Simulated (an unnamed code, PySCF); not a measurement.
Lewis adducts of Al(F)3. All species are isolated molecules in the gas phase. One relaxed conformer stands for each flexible species; it need not be the lowest. Strings in code marks are SMILES. Quantity: electronic binding energy of the ligand (relaxed singlet parts, no counterpoise or zero-point term). Level 1: PBE-D3(BJ)/def2-TZVP // B3LYP-D3(BJ)/def2-SVP (PySCF). Level 2: frozen-core CCSD(T)/cc-pVTZ // B3LYP-D3(BJ)/def2-SVP (unnamed code).

| case | level 1 (kcal/mol) | level 2 (kcal/mol) |
|---|---|---|
| H2O: [Al(F)3(H2O)] | 30.8 | withheld |
| CH3CN: [Al(F)3(CH3CN)] | 31.2 | 31.8 |
| CH3OH: [Al(F)3(CH3OH)] | 33.0 | 35.9 |
| O(CH3)2: [Al(F)3(O(CH3)2)] | 34.0 | 37.6 |
| NH3: [Al(F)3(NH3)] | 41.1 | 42.7 |
| pyridine: [Al(F)3(pyridine)] | 43.0 | 44.7 |
| N(CH3)3: [Al(F)3(N(CH3)3)] | 45.0 | 49.2 |

**Question.** Fit level 2 = a + b·x to the 6 complete rows by least squares, with x = level 1 in kcal/mol. Give a, b and the rms residual, and predict the withheld value.

**Answer.** Means of the 6 rows: x̄ = 37.883, ȳ = 40.317 kcal/mol. Σ(x − x̄)² = 170.77 and Σ(x − x̄)(y − ȳ) = 182.35, so b = 1.068 and a = ȳ − b·x̄ = -0.14 kcal/mol. The rms residual is 1.19 kcal/mol. At x = 30.8 the line gives 32.8 kcal/mol, outside the range of the fitted rows. The run for H2O: [Al(F)3(H2O)] gave 32.7 kcal/mol, so the line is off by 0.1 kcal/mol, within twice the rms residual.

Codes: unnamed code, PySCF.
